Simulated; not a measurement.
# AlPH3 (doublet): inputs that go wrong

2 inputs are run for AlPH3 (doublet) as typed; the log has to tell whether the result can be used and what must change.

Computed with an electronic-structure code, Gaussian basis. Level: the settings change from run to run.

21 further runs of the same task are left out: 7 that didn't finish, 14 set aside as unsound or not needed.

### Step 1. The geometry

The geometry is a PBE0/def2-TZVP stationary point (not a proven minimum).

5 atoms, charge 0, spin multiplicity 2.

Atoms are counted from 1 here; the program's logs count them from 0.

Bond lengths: Al1–P2 2.345 Å, Al1–H3 1.606 Å, P2–H4 1.424 Å, P2–H5 1.419 Å. Angles: P2–Al1–H3 115.6°, Al1–P2–H4 91.6°, Al1–P2–H5 95.5°, H4–P2–H5 94.5°.

### Step 2. Try 1

Contents of in.yaml:

```yaml
crystal:
  periodic: [false, false, false]
  atoms:
    - {symbol: Al, position_ang: [0.042298, -0.119616, 1.254150]}
    - {symbol: P, position_ang: [-0.090450, 0.068392, -1.079457]}
    - {symbol: H, position_ang: [-0.052697, 1.261982, 2.066825]}
    - {symbol: H, position_ang: [1.035122, 0.939745, -1.114035]}
    - {symbol: H, position_ang: [0.664801, -1.101382, -1.353659]}
basis:
  gaussian: {orbitals: cc-pVDZ}
magnetization: {spin_polarized: false, initial_magnetization: 1}
correlation: {active_space: {window: {electrons: 3, orbitals: 3}, states: [{multiplicity: 2, weights: [-1, 1]}]}}
```

Run with:

```
> dft run in.yaml --threads 1 --pin off --events-out ev --progress --plain --max-ram 2393MiB
```

What it wrote:

```text
Error: set 0 asks for 2 states and needs as many positive weights; it has [-1.0, 1.0]
```

Wall time 0.03 s (1 thread of Arm Neoverse V1, shared host).

**Diagnosis.** The run was refused. The list of states asked for (weights, spin or count) can't be met. To mend it, mend what the message names.

### Step 3. Try 2

Contents of in.yaml:

```yaml
crystal:
  periodic: [false, false, false]
  atoms:
    - {symbol: Al, position_ang: [0.042298, -0.119616, 1.254150]}
    - {symbol: P, position_ang: [-0.090450, 0.068392, -1.079457]}
    - {symbol: H, position_ang: [-0.052697, 1.261982, 2.066825]}
    - {symbol: H, position_ang: [1.035122, 0.939745, -1.114035]}
    - {symbol: H, position_ang: [0.664801, -1.101382, -1.353659]}
basis:
  gaussian: {orbitals: cc-pVDZ}
magnetization: {spin_polarized: false, initial_magnetization: 1}
hamiltonian: {xc: r2scan}
correlation: {method: fic_mrcisd_q, electrons: valence, active_space: {window: {electrons: 3, orbitals: 3}}}
```

Launched as before.

What it wrote:

```text
Error: invalid value for `correlation.active_space`: it starts from restricted Hartree–Fock orbitals; set hamiltonian.xc: hf without magnetization.spin_polarized
```

Run time: 0.03 s. Hardware: 1 thread of Arm Neoverse V1, shared host.

**Diagnosis.** The run was refused. An active space is asked on a functional's orbitals. Cure: start from Hartree-Fock.

### Step 4. Summary

| try | level | ended | cause | time |
| --- | --- | --- | --- | --- |
| 1 | CASSCF(3,3)/cc-pVDZ | refused | the list of states asked for (weights, spin or count) can't be met | 0.03 s |
| 2 | MRCISD+Q(3,3)/cc-pVDZ | refused | an active space is asked on a functional's orbitals | 0.03 s |

2 refused.
